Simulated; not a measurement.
A made-up structure of C₃HCl, singlet:

```tsv
atom	x (Å)	y (Å)	z (Å)
Cl1	-2.1578	0.1109	-0.0584
C2	-0.4952	0.2365	-0.0999
C3	0.6214	1.0251	-0.4167
C4	0.6956	-0.2846	0.1209
H5	1.1498	1.9329	-0.5592
```

It is relaxed with PBE-D4/def2-SVP and then PBE0-D4/def2-TZVP. Atoms count as bonded within 1.22 times the sum of their covalent radii (H–H: 0.88 Å). The end point is not checked to be a true minimum.

Task: Does its bonding change? (A judgement: the text doesn't fix the answer.)

Result: By the calculation: No: no bond forms or breaks.

Where it ends: The first stage lowers the energy by 0.46 eV in 6 steps. It ends as C₃HCl ([Cl][C]1[C][CH]1):
Cl1  (-2.146, 0.144, -0.083)
C2  (-0.484, 0.284, -0.107)
C3  (0.598, 1.005, -0.322)
C4  (0.756, -0.337, 0.107)
H5  (1.089, 1.924, -0.608)
(Å)

Labels in which every atom is bracketed show which atoms are joined, not bond orders.

For scale, one of the runs: PBE0-D4/def2-TZVP relaxation, 136 basis functions, launched by `dft run in.yaml --threads 2 --pin off --events-out ev --progress --plain --max-ram 4352MiB`. Hardware: 2 CPU threads of an Arm Neoverse V1, shared host. Wall time about 15 s.
